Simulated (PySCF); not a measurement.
Method used: delta-SCF UKS SCAN, pcX-2 on the ionised atom, pcseg-1 elsewhere, spin-free X2C (PySCF). Geometries: GFN2-xTB; isolated species, one conformer each. Values against the vacuum level.

**Question.** Rank by computed C 1s binding energy, lowest first.
A. C1 in `[cH:1]1[n:2][cH:3][nH:4][n:5]1`
B. C3 in `[CH3:1][N+:2]#[C:3][CH2:4][CH:5]=[O:6]`
C. C1 in `[cH:1]1[cH:2][nH:3][n:4][n:5]1`

**Answer.** C (291.41 eV), A (292.05 eV), B (299.35 eV).

The highest is bonded to N (triple bond) and C in a species of charge +1, the lowest to N (aromatic in the SMILES), C (aromatic in the SMILES) and H; the range is 7.94 eV.

**Question.** Order these sites by rising N 1s binding energy.
A. Nitrogen in `C[N+]#CCC=O`
B. N4 in `[cH:1]1[cH:2][nH:3][n:4][n:5]1`
C. N5 in `[cH:1]1[n:2][cH:3][nH:4][n:5]1`

**Answer.** C (405.80 eV), B (406.48 eV), A (413.21 eV).

The highest is bonded to C (triple bond) and C in a species of charge +1, the lowest to N (aromatic in the SMILES) and C (aromatic in the SMILES); the range is 7.41 eV.

1 of these hole states is spin-contaminated (⟨S²⟩ 0.88, against 0.75; counted from 0.85) and less certain.

Cost: 3 timed runs behind this (inputs of 8 to 12 atoms) needed 16 to 59 s of wall time each, on one thread of Arm Neoverse V2 (where recorded). Some hosts were shared with other jobs.
